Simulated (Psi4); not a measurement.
# CH3O2 (SMILES [O]CO) at U-wB97X-V/def2-TZVP

Aim: the vertical ionisation energy of CH3O2 at U-wB97X-V/def2-TZVP, from 2 runs. 

Program for the calculation: Psi4 1.11.

1 further run of the same task is left out (set aside as unsound or not needed).

## 1. The molecule

CH3O2 has 6 atoms, charge 0, and is taken as a doublet. SMILES: `[O]CO`. The shape is that of a GFN2-xTB optimisation. This is one conformer, not always the lowest.

Bond lengths: O1–C2 1.272 Å, C2–O3 1.402 Å, C2–H4 1.135 Å, C2–H5 1.135 Å, O3–H6 0.963 Å. Angles: O1–C2–O3 116.7°, O1–C2–H4 111.1°, O1–C2–H5 111.1°, O3–C2–H4 108.3°, O3–C2–H5 108.3°, C2–O3–H6 111.7°, H4–C2–H5 99.9°.

## 2. The energy at U-wB97X-V/def2-TZVP

Contents of job.in:

```
memory 1600 mb

molecule m {
  0 2
  O     -0.193990    -1.510370     0.420690
  C      0.064160    -0.349870    -0.032000
  O     -0.574870     0.729090     0.596020
  H     -0.146480    -0.288940    -1.145900
  H      1.181630    -0.149820    -0.032830
  H     -0.330460     1.569910     0.194010
  symmetry c1
  no_reorient
  no_com
}

set {
  basis                def2-TZVP
  reference            uks
  puream               true
  e_convergence        1e-09
  d_convergence        1e-08
  scf_type             pk
  dft_radial_points    99
  dft_spherical_points 590
  maxiter              200
}

e_tot, wfn = energy('wb97x-v', return_wfn=True)
print_variables()
```

Started as:

```sh
psi4 -n 1 job.in job.out
```

job.out:

```text
Psi4 1.11 release

   => Loading Basis Set <=

    Name: DEF2-TZVP
    Role: ORBITAL
    Keyword: BASIS

         ---------------------------------------------------------
                                   SCF
                              UKS Reference
                        1 Threads,   1525 MiB Core
         ---------------------------------------------------------

  ==> Geometry <==

    Molecular point group: c1
    Full point group: C1

    Geometry (in Angstrom), charge = 0, multiplicity = 2:

       Center              X                  Y                   Z               Mass
    ------------   -----------------  -----------------  -----------------  -----------------
         O           -0.193990000000    -1.510370000000     0.420690000000    15.994914619570
         C            0.064160000000    -0.349870000000    -0.032000000000    12.000000000000
         O           -0.574870000000     0.729090000000     0.596020000000    15.994914619570
         H           -0.146480000000    -0.288940000000    -1.145900000000     1.007825032230
         H            1.181630000000    -0.149820000000    -0.032830000000     1.007825032230
         H           -0.330460000000     1.569910000000     0.194010000000     1.007825032230

  Running in c1 symmetry.

  Rotational constants: A =      0.98834  B =      0.33132  C =      0.25979 [cm^-1]
  Rotational constants: A =  29629.64965  B =   9932.78713  C =   7788.17246 [MHz]
  Nuclear repulsion =   75.039384000907205

  Charge       = 0
  Multiplicity = 2
  Electrons    = 25
  Nalpha       = 13
  Nbeta        = 12

  ==> Algorithm <==

  SCF Algorithm Type is PK.
  DIIS enabled.
  MOM disabled.
  Fractional occupation disabled.
  Guess Type is SAD.
  Energy threshold   = 1.00e-09
  Density threshold  = 1.00e-08
  Integral threshold = 1.00e-12

  ==> Primary Basis <==

  Basis Set: DEF2-TZVP
    Blend: DEF2-TZVP
    Number of shells: 45
    Number of basis functions: 111
    Number of Cartesian functions: 126
    Spherical Harmonics?: true
    Max angular momentum: 3

  ==> DFT Potential <==

   => LibXC <=

    Version 7.1.2

   => Composite Functional: WB97X-V <=

    wB97X-V Hyb-GGA Exchange-Correlation Functional

    Deriv               =              1
    GGA                 =           TRUE
    Meta                =          FALSE

    Exchange Hybrid     =           TRUE
    MP2 Hybrid          =          FALSE

   => Exchange-Correlation Functionals <=

    1.0000   wB97X-V range-separated functional

   => Exact (HF) Exchange <=

    0.8330            HF,LR [omega = 0.3000]
    0.1670               HF

   => LibXC Density Thresholds  <==

    XC_HYB_GGA_XC_WB97X_V:  1.00E-14

   => VV10 Non-Local Parameters <=

    VV10 B              =     6.0000E+00
    VV10 C              =     1.0000E-02

   => Molecular Quadrature <=

    Radial Scheme          =       TREUTLER
    Pruning Scheme         =           NONE
    Nuclear Scheme         =       TREUTLER

    Blocking Scheme        =         OCTREE
    BS radius alpha        =              1
    Pruning alpha          =              1
    Radial Points          =             99
    Spherical Points       =            590
    Total Points           =         335743
    Total Blocks           =           2461
    Max Points             =            256
    Max Functions          =            109
    Weights Tolerance      =       1.00E-15

  ==> Integral Setup <==

  Using in-core PK algorithm.
   Calculation information:
      Number of atoms:                   6
      Number of AO shells:              45
      Number of primitives:             78
      Number of atomic orbitals:       126
      Number of basis functions:       111

      Integral cutoff                 1.00e-12
      Number of threads:                 1

  Performing in-core PK
  Using 57967308 doubles for integral storage.
  We computed 517027 shell quartets total.
  Whereas there are 536130 unique shell quartets.

  Computing range-separated integrals for PK
  We computed 517027 wK shell quartets total.
  Whereas there are 536130 wK unique shell quartets.

  ==> DiskJK: Disk-Based J/K Matrices <==

    J tasked:                  Yes
    K tasked:                  Yes
    wK tasked:                 Yes
    Omega:               3.000E-01
    Memory [MiB]:             1029
    Schwarz Cutoff:          1E-12

  Cached 11.1% of DFT collocation blocks in 0.105 [GiB].

  Minimum eigenvalue in the overlap matrix is 1.5936087724E-03.
  Reciprocal condition number of the overlap matrix is 2.3113835476E-04.
    Using symmetric orthogonalization.

  ==> Pre-Iterations <==

  SCF Guess: Superposition of Atomic Densities via on-the-fly atomic UHF (no occupation information).

   -------------------------
    Irrep   Nso     Nmo
   -------------------------
     A        111     111
   -------------------------
    Total     111     111
   -------------------------

  ==> Iterations <==

                        Total Energy        Delta E     RMS |[F,P]|

   @UKS iter SAD:  -189.68305256108755   -1.89683e+02   0.00000e+00
   @UKS iter   1:  -190.10146518586143   -4.18413e-01   5.93710e-03 ADIIS/DIIS
   @UKS iter   2:  -190.08603026245163    1.54349e-02   6.81214e-03 ADIIS/DIIS
   @UKS iter   3:  -190.28073803804097   -1.94708e-01   6.56998e-04 ADIIS/DIIS
   @UKS iter   4:  -190.28418678143947   -3.44874e-03   5.81002e-04 ADIIS/DIIS
   @UKS iter   5:  -190.28671347436841   -2.52669e-03   1.91878e-04 ADIIS/DIIS
   @UKS iter   6:  -190.28783518696849   -1.12171e-03   1.25885e-04 ADIIS/DIIS
   @UKS iter   7:  -190.28839679903911   -5.61612e-04   4.29553e-05 DIIS
   @UKS iter   8:  -190.28848684991809   -9.00509e-05   1.34373e-05 DIIS
   @UKS iter   9:  -190.28849390229058   -7.05237e-06   4.64041e-06 DIIS
   @UKS iter  10:  -190.28849441819708   -5.15906e-07   1.24314e-06 DIIS
   @UKS iter  11:  -190.28849443820926   -2.00122e-08   2.37053e-07 DIIS
   @UKS iter  12:  -190.28849443950890   -1.29964e-09   6.70736e-08 DIIS
   @UKS iter  13:  -190.28849443960380   -9.49001e-11   3.95606e-08 DIIS
   @UKS iter  14:  -190.28849443963742   -3.36229e-11   1.68001e-08 DIIS
   @UKS iter  15:  -190.28849443964739   -9.97602e-12   1.11634e-08 DIIS
   @UKS iter  16:  -190.28849443965652   -9.12337e-12   9.24972e-09 DIIS
  Energy and wave function converged.

  ==> Post-Iterations <==

   Electrons on quadrature grid:
      Nalpha   =   13.0000000988 ; deviation = 9.879e-08
      Nbeta    =   12.0000001980 ; deviation = 1.980e-07
      Ntotal   =   25.0000002968 ; deviation = 2.968e-07

   @Spin Contamination Metric:   6.239631100E-03
   @S^2 Expected:                7.500000000E-01
   @S^2 Observed:                7.562396311E-01
   @S   Expected:                5.000000000E-01
   @S   Observed:                5.000000000E-01

    Orbital Energies [Eh]
    ---------------------

    Alpha Occupied:

       1A    -19.260036     2A    -19.226756     3A    -10.388030
       4A     -1.226809     5A     -1.148986     6A     -0.788155
       7A     -0.678051     8A     -0.642029     9A     -0.585787
      10A     -0.494847    11A     -0.470246    12A     -0.427977
      13A     -0.389264

    Alpha Virtual:

      14A      0.098228    15A      0.148470    16A      0.180005
      17A      0.203890    18A      0.240297    19A      0.331332
      20A      0.364409    21A      0.403862    22A      0.450516
      23A      0.480603    24A      0.488868    25A      0.520466
      26A      0.541152    27A      0.555615    28A      0.586115
      29A      0.637727    30A      0.688403    31A      0.710841
      32A      0.815434    33A      0.823109    34A      0.879568
      35A      0.909991    36A      0.949011    37A      1.067882
      38A      1.128740    39A      1.396005    40A      1.458296
      41A      1.481053    42A      1.514132    43A      1.624120
      44A      1.667102    45A      1.669862    46A      1.714614
      47A      1.741427    48A      1.749990    49A      1.872667
      50A      1.970048    51A      2.013612    52A      2.052633
      53A      2.083411    54A      2.185904    55A      2.231493
      56A      2.325385    57A      2.353558    58A      2.355949
      59A      2.443872    60A      2.495575    61A      2.508040
      62A      2.600206    63A      2.747395    64A      2.769595
      65A      2.897130    66A      2.900650    67A      2.962322
      68A      3.016163    69A      3.078868    70A      3.088648
      71A      3.103727    72A      3.278511    73A      3.349498
      74A      3.363593    75A      3.498965    76A      3.503041
      77A      3.662068    78A      3.667898    79A      3.759631
      80A      4.035919    81A      4.119896    82A      4.144794
      83A      4.362066    84A      4.597703    85A      5.201216
      86A      5.224789    87A      5.290603    88A      5.375845
      89A      5.419915    90A      5.451662    91A      5.618453
      92A      5.738179    93A      5.908029    94A      5.947711
      95A      6.067803    96A      6.155159    97A      6.262653
      98A      6.391028    99A      6.400928   100A      6.482100
     101A      6.558702   102A      6.730219   103A      6.818848
     104A      6.857860   105A      6.976501   106A      7.007435
     107A      7.064589   108A      7.288880   109A     22.837708
     110A     43.571621   111A     43.729360

    Beta Occupied:

       1A    -19.243286     2A    -19.226388     3A    -10.388828
       4A     -1.205058     5A     -1.127497     6A     -0.767363
       7A     -0.672658     8A     -0.598098     9A     -0.566980
      10A     -0.489078    11A     -0.410102    12A     -0.407771

    Beta Virtual:

      13A     -0.060556    14A      0.099547    15A      0.150929
      16A      0.189019    17A      0.206694    18A      0.243167
      19A      0.340763    20A      0.365900    21A      0.404046
      22A      0.457300    23A      0.493243    24A      0.495522
      25A      0.523982    26A      0.546009    27A      0.569655
      28A      0.600302    29A      0.640829    30A      0.706348
      31A      0.712718    32A      0.825838    33A      0.826723
      34A      0.883922    35A      0.913224    36A      0.956576
      37A      1.072916    38A      1.132640    39A      1.400720
      40A      1.463695    41A      1.493258    42A      1.523244
      43A      1.628131    44A      1.679414    45A      1.683624
      46A      1.738809    47A      1.745535    48A      1.771251
      49A      1.882692    50A      1.973153    51A      2.025908
      52A      2.057454    53A      2.105786    54A      2.191515
      55A      2.246088    56A      2.329272    57A      2.359857
      58A      2.378307    59A      2.458932    60A      2.510682
      61A      2.516052    62A      2.621269    63A      2.757765
      64A      2.775794    65A      2.901422    66A      2.918441
      67A      2.978254    68A      3.033110    69A      3.091704
      70A      3.103288    71A      3.111047    72A      3.286829
      73A      3.354350    74A      3.370335    75A      3.506336
      76A      3.507371    77A      3.670066    78A      3.673490
      79A      3.767313    80A      4.037661    81A      4.133827
      82A      4.152592    83A      4.375807    84A      4.603010
      85A      5.245664    86A      5.270805    87A      5.299418
      88A      5.378500    89A      5.436041    90A      5.477376
      91A      5.629949    92A      5.745215    93A      5.915823
      94A      5.958471    95A      6.111721    96A      6.176972
      97A      6.271854    98A      6.430108    99A      6.444140
     100A      6.524628   101A      6.575150   102A      6.731998
     103A      6.826714   104A      6.913568   105A      6.987605
     106A      7.019916   107A      7.081638   108A      7.290307
     109A     22.837444   110A     43.586249   111A     43.735872

    Final Occupation by Irrep:
              A
    DOCC [    12 ]
    SOCC [     1 ]
    NA   [    13 ]
    NB   [    12 ]

  @UKS Final Energy:  -190.28849443965652

   => Energetics <=

    Nuclear Repulsion Energy =             75.0393840009072051
    One-Electron Energy =                -408.7059880322995582
    Two-Electron Energy =                 159.9273474481852872
    DFT Exchange-Correlation Energy =     -16.6510956683374296
    Empirical Dispersion Energy =           0.0000000000000000
    VV10 Nonlocal Energy =                  0.1018578118879843
    Total Energy =                       -190.2884944396565174

  UHF NO Occupations:
  HONO-2 :   11  A 1.9996089
  HONO-1 :   12  A 1.9978904
  HONO-0 :   13  A 1.0000000
  LUNO+0 :   14  A 0.0021096
  LUNO+1 :   15  A 0.0003911
  LUNO+2 :   16  A 0.0002665
  LUNO+3 :   17  A 0.0002097

Computation Completed

Properties will be evaluated at   0.000000,   0.000000,   0.000000 [a0]

Properties computed using the SCF density matrix

 Multipole Moments:

 ------------------------------------------------------------------------------------
     Multipole            Electronic (a.u.)      Nuclear  (a.u.)        Total (a.u.)
 ------------------------------------------------------------------------------------

 L = 1.  Multiply by 2.5417464519 to convert [e a0] to [Debye]
 Dipole X            :         10.1866532           -9.5643386            0.6223147
 Dipole Y            :         14.5021910          -13.6406290            0.8615620
 Dipole Z            :        -14.0005201           13.1467491           -0.8537710
 Magnitude           :                                                    1.3632643

 ------------------------------------------------------------------------------------

	total time  =        104 seconds =       1.73 minutes

  Variable Map:
  ----------------------------------------------------------------------------
  "CURRENT ENERGY"              =>    -190.288494439657
  "CURRENT REFERENCE ENERGY"    =>    -190.288494439657
  "DD SOLVATION ENERGY"         =>       0.000000000000
  "DFT FUNCTIONAL TOTAL ENERGY" =>    -190.288494439657
  "DFT TOTAL ENERGY"            =>    -190.288494439657
  "DFT VV10 ENERGY"             =>       0.101857811888
  "DFT XC ENERGY"               =>     -16.651095668337
  "GRID ELECTRONS ALPHA"        =>      13.000000098790
  "GRID ELECTRONS BETA"         =>      12.000000198006
  "GRID ELECTRONS TOTAL"        =>      25.000000296796
  "NUCLEAR REPULSION ENERGY"    =>      75.039384000907
  "ONE-ELECTRON ENERGY"         =>    -408.705988032300
  "PCM POLARIZATION ENERGY"     =>       0.000000000000
  "PE ENERGY"                   =>       0.000000000000
  "SCF ITERATION ENERGY"        =>    -190.288494439657
  "SCF ITERATIONS"              =>      16.000000000000
  "SCF TOTAL ENERGY"            =>    -190.288494439657
  "TWO-ELECTRON ENERGY"         =>     159.927347448185
  "XC GRID RADIAL POINTS"       =>      99.000000000000
  "XC GRID SPHERICAL POINTS"    =>     590.000000000000
  "XC GRID TOTAL POINTS"        =>  335743.000000000000

  Array Variable Map:
  ----------------------------------------------------------------------------
  "CURRENT DIPOLE"              =>       0.622314668126 ... -0.853771025297 1 by 3
  "SCF DIPOLE"                  =>       0.622314668126 ... -0.853771025297 1 by 3
  "SCF TOTAL ENERGIES"          =>    -189.683052561088 ... -190.288494439657 1 by 17

    Psi4 run time: 0:01:43.56
```

It took 1.7 min on 1 thread of Intel Xeon Platinum 8488C (Sapphire Rapids), shared host; peak memory 0.79 GiB.

[end of part 1 of 2]
